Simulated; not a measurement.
# Nudged elastic band run: BH8NSi

input.yaml

```yaml
crystal:
  periodic: [false, false, false]
  atoms:
    - { symbol: B, position_ang: [0.134606, -0.312956, 0.01508] }
    - { symbol: H, position_ang: [0.390536, 0.678938, 0.674707] }
    - { symbol: H, position_ang: [1.103695, -0.759969, -0.577834] }
    - { symbol: H, position_ang: [-0.855226, -0.199036, -0.684509] }
    - { symbol: "N", position_ang: [-0.262193, -1.50329, 1.159511] }
    - { symbol: H, position_ang: [-0.698942, -2.261592, 0.65768] }
    - { symbol: Si, position_ang: [1.185894, -2.069506, 2.074678] }
    - { symbol: H, position_ang: [1.994895, -2.872902, 1.146328] }
    - { symbol: H, position_ang: [1.893012, -0.888369, 2.586852] }
    - { symbol: H, position_ang: [0.714563, -2.911791, 3.197193] }
    - { symbol: H, position_ang: [-0.975339, -1.114526, 1.757315] }
basis:
  gaussian: { orbitals: def2-SVP }
hamiltonian:
  xc: hf
neb:
  order_check: false
  images: 7
  f_tol: 0.05
  max_iterations: 60
  final_atoms:
    - { symbol: B, position_ang: [0.46258683, -0.94738808, -0.38059614] }
    - { symbol: H, position_ang: [-1.74863516, 1.60335017, 2.12976797] }
    - { symbol: H, position_ang: [1.41513472, -0.21560212, -0.32975493] }
    - { symbol: H, position_ang: [-0.38970915, -0.77789842, -1.21172753] }
    - { symbol: "N", position_ang: [0.34657206, -2.00763846, 0.53352771] }
    - { symbol: H, position_ang: [-0.47232693, -2.58052868, 0.43273387] }
    - { symbol: Si, position_ang: [1.44277745, -2.45355309, 1.82462161] }
    - { symbol: H, position_ang: [1.88410862, -3.85911683, 1.6632831] }
    - { symbol: H, position_ang: [2.60695134, -1.54820539, 1.78356089] }
    - { symbol: H, position_ang: [0.77016144, -2.34579056, 3.14148666] }
    - { symbol: H, position_ang: [-1.69212023, 0.91737246, 2.4200978] }
  initial_path:
    images:
      - { positions_ang: [[0.134606, -0.312956, 0.01508], [0.390536, 0.678938, 0.674707], [1.103695, -0.759969, -0.577834], [-0.855226, -0.199036, -0.684509], [-0.262193, -1.50329, 1.159511], [-0.698942, -2.261592, 0.65768], [1.185894, -2.069506, 2.074678], [1.994895, -2.872902, 1.146328], [1.893012, -0.888369, 2.586852], [0.714563, -2.911791, 3.197193], [-0.975339, -1.114526, 1.757315]] }
      - { positions_ang: [[0.06501209, -0.24786296, 0.01227821], [0.25709866, 0.49491661, 0.89199675], [1.04774902, -0.55356144, -0.58116279], [-0.93338954, -0.1911026, -0.66115671], [-0.16377088, -1.57452413, 1.01511637], [-0.59870512, -2.34578951, 0.50583109], [1.17438695, -2.07830442, 2.07191774], [1.86778551, -3.03509912, 1.39069921], [2.01016344, -0.99322749, 2.44040324], [0.63131966, -2.61857467, 3.21201979], [-0.73214881, -1.07186927, 1.7090581]] }
      - { positions_ang: [[-0.00458181, -0.18276992, 0.00947642], [0.12366133, 0.31089521, 1.10928649], [0.99180303, -0.34715388, -0.58449158], [-1.01155308, -0.1831692, -0.63780442], [-0.06534876, -1.64575827, 0.87072174], [-0.49846823, -2.42998702, 0.35398219], [1.16287991, -2.08710284, 2.06915749], [1.74067603, -3.19729624, 1.63507042], [2.12731488, -1.09808598, 2.29395447], [0.54807632, -2.32535834, 3.22684658], [-0.48895861, -1.02921253, 1.66080121]] }
      - { positions_ang: [[-0.07417572, -0.11767688, 0.00667463], [-0.00977601, 0.12687382, 1.32657624], [0.93585705, -0.14074631, -0.58782037], [-1.08971662, -0.1752358, -0.61445213], [0.03307336, -1.7169924, 0.7263271], [-0.39823135, -2.51418453, 0.20213328], [1.15137286, -2.09590127, 2.06639723], [1.61356654, -3.35949335, 1.87944163], [2.24446633, -1.20294447, 2.14750571], [0.46483298, -2.03214201, 3.24167336], [-0.24576842, -0.9865558, 1.61254431]] }
      - { positions_ang: [[-0.14376962, -0.05258384, 0.00387285], [-0.14321334, -0.05714757, 1.54386598], [0.87991107, 0.06566125, -0.59114917], [-1.16788016, -0.1673024, -0.59109984], [0.13149548, -1.78822654, 0.58193247], [-0.29799447, -2.59838204, 0.05028438], [1.13986581, -2.10469969, 2.06363697], [1.48645705, -3.52169047, 2.12381284], [2.36161777, -1.30780296, 2.00105695], [0.38158963, -1.73892568, 3.25650015], [-0.00257822, -0.94389906, 1.56428742]] }
      - { positions_ang: [[0.00781949, -0.2762849, -0.0922444], [-0.5445688, 0.35797686, 1.69034148], [1.01371698, -0.00465459, -0.52580061], [-0.97333741, -0.3199514, -0.74625676], [0.18526462, -1.84307952, 0.56983128], [-0.34157758, -2.5939187, 0.14589675], [1.21559372, -2.19191304, 2.00388313], [1.58586994, -3.60604706, 2.00868041], [2.42295116, -1.36790357, 1.94668293], [0.47873259, -1.8906419, 3.22774678], [-0.42496372, -0.47858118, 1.77824001]] }
      - { positions_ang: [[0.15940861, -0.49998596, -0.18836165], [-0.94592425, 0.7731013, 1.83681698], [1.1475229, -0.07497044, -0.46045205], [-0.77879466, -0.47260041, -0.90141369], [0.23903377, -1.8979325, 0.55773009], [-0.3851607, -2.58945536, 0.24150912], [1.29132163, -2.27912639, 1.94412929], [1.68528283, -3.69040365, 1.89354797], [2.48428456, -1.42800418, 1.89230892], [0.57587554, -2.04235812, 3.19899341], [-0.84734922, -0.0132633, 1.99219261]] }
      - { positions_ang: [[0.31099772, -0.72368702, -0.2844789], [-1.34727971, 1.18822573, 1.98329247], [1.28132881, -0.14528628, -0.39510349], [-0.5842519, -0.62524942, -1.05657061], [0.29280291, -1.95278548, 0.5456289], [-0.42874381, -2.58499202, 0.33712149], [1.36704954, -2.36633974, 1.88437545], [1.78469572, -3.77476024, 1.77841553], [2.54561795, -1.48810479, 1.8379349], [0.67301849, -2.19407434, 3.17024004], [-1.26973473, 0.45205458, 2.2061452]] }
      - { positions_ang: [[0.46258683, -0.94738808, -0.38059614], [-1.74863516, 1.60335017, 2.12976797], [1.41513472, -0.21560212, -0.32975493], [-0.38970915, -0.77789842, -1.21172753], [0.34657206, -2.00763846, 0.53352771], [-0.47232693, -2.58052868, 0.43273387], [1.44277745, -2.45355309, 1.82462161], [1.88410862, -3.85911683, 1.6632831], [2.60695134, -1.54820539, 1.78356089], [0.77016144, -2.34579056, 3.14148666], [-1.69212023, 0.91737246, 2.4200978]] }
```

Run as:

```bash
$ dft run input.yaml --threads 1 --pin off --max-ram 2048MiB --backend cpu --events-out ev --progress --plain --runs-dir out
```

Output, in part (warnings, iteration lines, the closing report on the highest movable image, with atoms numbered from 0):

```
NEB end point (image 0): max|allowed force component| = 5.628e-3 eV/Å (the criterion of neb.relax_end_points is 1.000e-2)
NEB end point (image 8): max|allowed force component| = 2.409e-2 eV/Å (the criterion of neb.relax_end_points is 1.000e-2)
NEB iter   1: max|band force component| = 7.139e0 eV/Å  barrier→ = 5.6598 eV  barrier← = 5.9824 eV  Δτ_max = 0.2000 Å  (299 SCF iters)
NEB iter   2: max|band force component| = 4.057e0 eV/Å  barrier→ = 3.5077 eV  barrier← = 3.8302 eV  Δτ_max = 0.2000 Å  (210 SCF iters)
NEB iter   3: max|band force component| = 3.134e0 eV/Å  barrier→ = 2.8166 eV  barrier← = 3.1391 eV  Δτ_max = 0.1986 Å  (207 SCF iters)
NEB iter   4: max|band force component| = 2.215e0 eV/Å  barrier→ = 2.5864 eV  barrier← = 2.9090 eV  Δτ_max = 0.1936 Å  (208 SCF iters)
NEB iter   5: max|band force component| = 1.020e0 eV/Å  barrier→ = 2.2375 eV  barrier← = 2.5600 eV  Δτ_max = 0.1954 Å  (208 SCF iters)
NEB iter   6: max|band force component| = 6.241e-1 eV/Å  barrier→ = 2.3059 eV  barrier← = 2.6285 eV  Δτ_max = 0.1420 Å  (207 SCF iters)
NEB iter   7: max|band force component| = 1.114e0 eV/Å  barrier→ = 1.9571 eV  barrier← = 2.2796 eV  Δτ_max = 0.0715 Å  (198 SCF iters)
NEB iter   8: max|band force component| = 7.548e-1 eV/Å  barrier→ = 1.8135 eV  barrier← = 2.1361 eV  Δτ_max = 0.0720 Å  (200 SCF iters)
NEB iter   9: max|band force component| = 6.482e-1 eV/Å  barrier→ = 1.7012 eV  barrier← = 2.0237 eV  Δτ_max = 0.1375 Å  (203 SCF iters)
NEB iter  10: max|band force component| = 1.137e0 eV/Å  barrier→ = 1.3824 eV  barrier← = 1.7049 eV  Δτ_max = 0.0685 Å  (206 SCF iters)
NEB iter  11: max|band force component| = 1.156e0 eV/Å  barrier→ = 1.2053 eV  barrier← = 1.5278 eV  Δτ_max = 0.0684 Å  (203 SCF iters)
NEB iter  12: max|band force component| = 9.607e-1 eV/Å  barrier→ = 1.0628 eV  barrier← = 1.3853 eV  Δτ_max = 0.1329 Å  (197 SCF iters)
NEB iter  13: max|band force component| = 5.521e-1 eV/Å  barrier→ = 0.8297 eV  barrier← = 1.1522 eV  Δτ_max = 0.1946 Å  (210 SCF iters)
NEB iter  14: max|band force component| = 6.744e-1 eV/Å  barrier→ = 0.8756 eV  barrier← = 1.1981 eV  Δτ_max = 0.1998 Å  (197 SCF iters)
NEB iter  15: max|band force component| = 7.099e-1 eV/Å  barrier→ = 1.0464 eV  barrier← = 1.3690 eV  Δτ_max = 0.1002 Å  (202 SCF iters)
NEB iter  16: max|band force component| = 2.152e0 eV/Å  barrier→ = 1.2427 eV  barrier← = 1.5653 eV  CI = image 5  Δτ_max = 0.2000 Å  (207 SCF iters)
NEB iter  17: max|band force component| = 1.679e0 eV/Å  barrier→ = 1.5565 eV  barrier← = 1.8790 eV  CI = image 5  Δτ_max = 0.1972 Å  (206 SCF iters)
NEB iter  18: max|band force component| = 1.737e0 eV/Å  barrier→ = 1.8554 eV  barrier← = 2.1779 eV  CI = image 5  Δτ_max = 0.2000 Å  (193 SCF iters)
NEB iter  19: max|band force component| = 9.592e-1 eV/Å  barrier→ = 1.9673 eV  barrier← = 2.2899 eV  CI = image 5  Δτ_max = 0.1373 Å  (204 SCF iters)
NEB iter  20: max|band force component| = 5.018e-1 eV/Å  barrier→ = 1.8773 eV  barrier← = 2.1998 eV  CI = image 5  Δτ_max = 0.2000 Å  (194 SCF iters)
NEB iter  21: max|band force component| = 2.216e-1 eV/Å  barrier→ = 1.8897 eV  barrier← = 2.2123 eV  CI = image 5  Δτ_max = 0.0799 Å  (186 SCF iters)
NEB iter  22: max|band force component| = 1.651e-1 eV/Å  barrier→ = 1.8808 eV  barrier← = 2.2033 eV  CI = image 5  Δτ_max = 0.1074 Å  (181 SCF iters)
NEB iter  23: max|band force component| = 1.585e-1 eV/Å  barrier→ = 1.8678 eV  barrier← = 2.1903 eV  CI = image 5  Δτ_max = 0.0897 Å  (201 SCF iters)
NEB iter  24: max|band force component| = 1.588e-1 eV/Å  barrier→ = 1.8645 eV  barrier← = 2.1870 eV  CI = image 5  Δτ_max = 0.0450 Å  (202 SCF iters)
NEB iter  25: max|band force component| = 3.066e-1 eV/Å  barrier→ = 1.8635 eV  barrier← = 2.1860 eV  CI = image 5  Δτ_max = 0.0224 Å  (176 SCF iters)
NEB iter  26: max|band force component| = 2.034e-2 eV/Å  barrier→ = 1.8631 eV  barrier← = 2.1857 eV  CI = image 5  Δτ_max = 0.0000 Å  (403 SCF iters)
Total energy: -10136.39945147 eV, -372.5058091432 hartree
Atom 0 at    -0.057551    -0.261810     0.264532 Å, force     0.003032    -0.018515     0.014795 eV/Å
Atom 1 at    -1.150382     0.114764     0.995135 Å, force    -0.000558    -0.002304     0.000231 eV/Å
Atom 2 at     0.814340     0.477790     0.638990 Å, force     0.000486     0.006200    -0.001000 eV/Å
Atom 3 at    -0.422521    -0.230127    -0.879288 Å, force    -0.004210     0.003635    -0.005544 eV/Å
Atom 4 at     0.048854    -1.737064     0.884712 Å, force     0.012306     0.017761    -0.018647 eV/Å
Atom 5 at    -0.344176    -2.442376     0.288359 Å, force     0.004057    -0.004504     0.006933 eV/Å
Atom 6 at     1.376555    -2.220707     1.916778 Å, force    -0.010396    -0.012730     0.003390 eV/Å
Atom 7 at     1.169473    -3.632258     2.315343 Å, force     0.000633     0.000832    -0.001117 eV/Å
Atom 8 at     2.686564    -2.102907     1.234805 Å, force    -0.002377    -0.000538     0.001392 eV/Å
Atom 9 at     1.382411    -1.356291     3.116294 Å, force     0.005601     0.005125    -0.001229 eV/Å
Atom 10 at    -0.878066    -0.824012     1.231342 Å, force    -0.008574     0.005038     0.000796 eV/Å
Dipole moment:    -0.158373    -0.355742     0.112524 e Å
```

It converged. The profile has 2 maxima (images 1, 5) with wells between them (image 3): this band takes more than one step, which may be the mechanism or a detour left from its start path. Neighbouring images differ by up to 2.1 eV, so the band resolves the path poorly. A vibrational analysis at the climbing image gives one clearly imaginary mode, 1804i cm⁻¹: a first-order saddle point. The orbitals stay closed-shell, which can raise the energy where a bond breaks towards radicals; this wasn't checked here.

Final band (atoms are numbered from 1 in the order of the input):

| image | path coordinate (Å) | energy (kcal/mol) | B1–H2 (Å) | N5–H11 (Å) | H2–H11 (Å) |
| --- | --- | --- | --- | --- | --- |
| 0 | 0.00 | 0.0 | 1.22 | 1.01 | 2.50 |
| 1 | 1.29 | 1.2 | 1.22 | 1.01 | 2.54 |
| 2 | 2.58 | 0.6 | 1.22 | 1.01 | 2.63 |
| 3 | 3.87 | 0.0 | 1.22 | 1.01 | 2.56 |
| 4 | 5.16 | 0.8 | 1.22 | 1.01 | 2.32 |
| 5 | 6.45 | 43.0 | 1.37 | 1.35 | 1.01 |
| 6 | 7.96 | -4.7 | 2.68 | 2.70 | 0.74 |
| 7 | 9.48 | -7.2 | 3.71 | 3.43 | 0.75 |
| 8 | 11.00 | -7.4 | 4.21 | 4.03 | 0.75 |

Time of the run: 95 s on 1 thread of AMD EPYC 9R45 96-Core Processor (Zen 5) (shared host), peak memory 0.16 GiB.
